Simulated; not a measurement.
**AlH5OSi: ladder of methods at one geometry from a Python script**

How do the methods compare on AlH5OSi, in result and in cost? Wanted for AlH5OSi: a ladder of methods at one geometry.

Program: the Python package of the program. The levels of theory stand in the script. These are calculated values, not measurements.

## (1) The structure

Bond lengths: O1–Al2 1.786 Å, Al2–Si3 2.336 Å, O1–H4 0.983 Å, Al2–H5 1.600 Å, Si3–H6 1.499 Å, Si3–H7 1.504 Å, Si3–H8 1.416 Å. Angles: O1–Al2–Si3 118.0°, O1–Al2–H5 121.5°, Si3–Al2–H5 120.5°, Al2–O1–H4 103.3°, Al2–Si3–H6 109.2°, Al2–Si3–H7 110.3°, Al2–Si3–H8 111.9°, H6–Si3–H7 106.6°, H6–Si3–H8 109.4°, H7–Si3–H8 109.3°.

No structure file is read: the coordinates are typed or built in the script.

## (2) The code

The input, methods_alh5osi.py:

```python
from pathlib import Path
import warnings

import dft as az
import numpy as np

BASIS_SET = "def2-SVP"

warnings.simplefilter("ignore", az.DeckWarning)

geometry_ang = [
    ("O", [-2.0732, 0.7098, -0.6992]),
    ("Al", [-0.3342, 0.9329, -0.36]),
    ("Si", [0.8131, -0.8171, 0.6793]),
    ("H", [-2.082, 0.3602, -1.6174]),
    ("H", [0.4354, 2.2693, -0.788]),
    ("H", [1.4158, -0.3197, 1.9583]),
    ("H", [1.9552, -1.2779, -0.1846]),
    ("H", [-0.0379, -1.9147, 0.9558]),
]
geometry = az.Crystal.molecule()
for symbol, xyz in geometry_ang:
    geometry = geometry.atom(symbol, xyz)

job = geometry.calculation().basis(gaussian=BASIS_SET)

print("functional    E (Ha)        dipole (D)   HOMO (eV)  LUMO (eV)")
for name in ["lda", "hf", "lc_wpbe", "pbe0", "b3lyp", "hse06"]:
    report = job.functional(name).forces().orbitals().run(threads=1, pin="off", runs_dir="runs").report
    lines = Path(report["orbitals_path"]).read_text().splitlines()
    field_of = lambda key: [line.split("=")[1].strip() for line in lines if line.startswith(key)]
    orbitals = [(27.211386 * float(e), s, float(n)) for e, s, n in zip(field_of("Ene="), field_of("Spin="), field_of("Occup="))]
    homo = max(e for e, _, n in orbitals if n > 0.5)
    lumo = min(e for e, _, n in orbitals if n < 0.5)
    dipole = 4.803205 * np.linalg.norm(report["charge_distribution"]["dipole_moment_e_ang"])
    print(f"{name:10s} {report['free_energy_ev'] / 27.211386246:14.6f} {dipole:9.3f} {homo:11.3f} {lumo:10.3f}")
```

## (3) The calls as engine input

The engine receives this input (first run):

```yaml
crystal:
  periodic: [false, false, false]
  atoms:
    - { symbol: O, position_ang: [-2.0732, 0.7098, -0.6992] }
    - { symbol: Al, position_ang: [-0.3342, 0.9329, -0.36] }
    - { symbol: Si, position_ang: [0.8131, -0.8171, 0.6793] }
    - { symbol: H, position_ang: [-2.082, 0.3602, -1.6174] }
    - { symbol: H, position_ang: [0.4354, 2.2693, -0.788] }
    - { symbol: H, position_ang: [1.4158, -0.3197, 1.9583] }
    - { symbol: H, position_ang: [1.9552, -1.2779, -0.1846] }
    - { symbol: H, position_ang: [-0.0379, -1.9147, 0.9558] }
basis:
  gaussian:
    orbitals: def2-SVP
hamiltonian:
  xc: lda
output:
  orbitals: {}
  forces: true
```

## (4) Launch

Launch:

```
python methods_alh5osi.py
```

Log:

```text
functional    E (Ha)        dipole (D)   HOMO (eV)  LUMO (eV)
lda           -607.131808     1.310      -6.217     -2.694
hf            -608.412884     1.435     -10.280      1.038
lc_wpbe       -609.718016     1.338     -10.033      0.295
pbe0          -609.615793     1.306      -7.434     -1.769
b3lyp         -609.984994     1.287      -7.200     -1.930
hse06         -609.599385     1.305      -7.038     -2.140
```

Run time: 11 s. Hardware: 1 thread of Arm Neoverse V2, shared host; peak memory 0.21 GiB.

## (5) What changed from run to run

The engine's inputs for some of the other runs:

Run 4, against run 1:

```diff
@@ -16 +16 @@
-  xc: lda
+  xc: pbe0
```

Run 5, against run 1:

```diff
@@ -16 +16 @@
-  xc: lda
+  xc: b3lyp
```

Run 6, against run 1:

```diff
@@ -16 +16 @@
-  xc: lda
+  xc: hse06
```

## (6) The engine's runs

One row for each of the 6 runs:

```
run  functional  energy (eV)  SCF cycles  CPU time (s)
  1         lda  -16520.8981          16          0.95
  2          hf  -16555.7580          12          0.64
  3     lc_wpbe  -16591.2724          16           2.1
  4        pbe0  -16588.4908          16           2.1
  5       b3lyp  -16598.5373          17           2.1
  6       hse06  -16588.0443          16           2.4
```

Totals hang on method, basis and potentials, so only like runs compare.

The fields below are those of run 1.

## (7) Pictures from the orbitals

Orbitals, density, ELF and potential are computed afterwards from the orbital file.

Frontier orbitals at LDA/def2-SVP, with the share of their density that lies nearest to each atom:

```
orbital  energy (eV)                                       lies on
 HOMO-1        -7.47                   O1 59 %; Al2 14 %; Si3 10 %
   HOMO        -6.22                    O1 31 %; H5 21 %; Si3 20 %
   LUMO        -2.69  Al2 52 %; H5 13 %; H4, H6, H7 about 7 % each
```

ELF in a plane through or near 5 of the atoms.

Ten even steps from ' ' (0.00) to '@' (1.00):
```
                                                        
                                                        
                            ..--******::                
                            ++%%@@@@@@%%++              
                          ..##@@@@@@@@@@@@::            
                          ..##@@@@@@@@@@@@--..          
            ..::::..  ......++%%@@@@@@@@%%::            
          --==**##++--==****..  ....====..              
        ..--**%%%%**--++@@@@..++####  ::::..            
        ..--++##**..--..%%@@::==##**::**++==--          
          ..--==::++%%--++@@##::..--%%######==..        
          ..::==++--....**##++::==##%%====##++..        
          ..::##@@@@@@@@**--....--**%%##%%**==..        
          ..==@@@@@@@@@@##::    ..--======::..          
          ..--@@@@@@@@@@**::        ......              
              ==##@@@@##::                              
                  ::::                                  
                                                        
                                                        
                                                        
```
The map spans 10.1 Å across and 9.3 Å up, centred on the molecule. Atoms in the plane (x, y in Å): O1 (2.1, -0.7), Al2 (0.9, 0.5), Si3 (-1.3, -0.1), H5 (1.3, 2.1), H8 (-1.5, -1.5).

On the surface of density 0.002 e/bohr³ the electrostatic potential runs from -1.46 V near O1 to 2.93 V near Al2.

## (8) Outcome

| quantity | value |
| --- | --- |
| runs compared | 6 |
| HOMO-LUMO gap of the mean field (LDA/def2-SVP) | 3.52 eV |

All 6 runs converged, in 12 to 17 cycles. What to keep in mind:
- The geometry is a force-field or estimated start, not a minimum of this method, and the basis set is short of its limit. A lower total doesn't mark the better method: functionals have no common bound, and MP2 and coupled cluster aren't variational.
- b3lyp holds the VWN-RPA fit, as in Gaussian; the form of ORCA and Turbomole is b3lyp5.
- Levels such as HOMO and LUMO are orbital energies: with these approximate functionals they aren't the ionisation energy and electron affinity, and their gap isn't the fundamental gap.
- hse06 follows the composition of plane-wave codes, whose totals differ by tens of mHa, up to about 0.1 Ha, from the form usual in Gaussian-basis programs (wpbeh).
